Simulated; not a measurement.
Reaction: CHCl2F (SMILES FC(Cl)Cl) → F (doublet) + CHCl2 (SMILES [CH](Cl)Cl, doublet) (the C-F bond breaks)
Each species at its own B3LYP-D3(BJ)/def2-TZVP minimum.

Total energies in hartree. UHF or UKS for unpaired electrons; spin-orbit terms are left out. Correlated methods leave the cores frozen. No relativity.

```tsv
species	HF/cc-pV(T+d)Z	CCSD(T)/cc-pV(T+d)Z	HF/cc-pV(Q+d)Z	CCSD(T)/cc-pV(Q+d)Z	CCSD(T)/cc-pV(D+d)Z	CCSDT(Q)/cc-pV(D+d)Z
1: CHCl2F (SMILES ClC(Cl)F)	-1056.96455	-1057.82876	-1056.98279	-1057.92004	-1057.53633	-1057.53852
2: F (doublet)	-99.40552	-99.62036	-99.41377	-99.65026	-99.52757	-99.52776
3: CHCl2 (SMILES Cl[CH]Cl, doublet)	-957.45208	-958.03660	-957.46212	-958.09462	-957.85047	-957.85237
```

Task: Work out the bond dissociation energy (enthalpy at 298 K, B3LYP-D3(BJ) rigid-rotor harmonic-oscillator terms) in kJ/mol: take Hartree-Fock from cc-pV(Q+d)Z, extrapolate the CCSD(T) correlation energy as X^-3 (X = 3, 4), and add CCSDT(Q) - CCSD(T) in cc-pV(D+d)Z. The further terms named in the bracket sum to -0.00396 hartree. 1 hartree = 2625.5 kJ/mol.

Result: 
Species 1: correlation (64·(-0.93725) - 27·(-0.86421))/37 = -0.99055; step -0.00219; E1 = -1056.98279 + (-0.99055) + (-0.00219) = -1057.97553
Species 2: correlation (64·(-0.23649) - 27·(-0.21484))/37 = -0.25229; step -0.00019; E2 = -99.41377 + (-0.25229) + (-0.00019) = -99.66625
Species 3: correlation (64·(-0.63250) - 27·(-0.58452))/37 = -0.66751; step -0.00190; E3 = -957.46212 + (-0.66751) + (-0.00190) = -958.13153
-1·E1 +1·E2 +1·E3 -0.00396 = 0.17379 hartree = 456.3 kJ/mol.
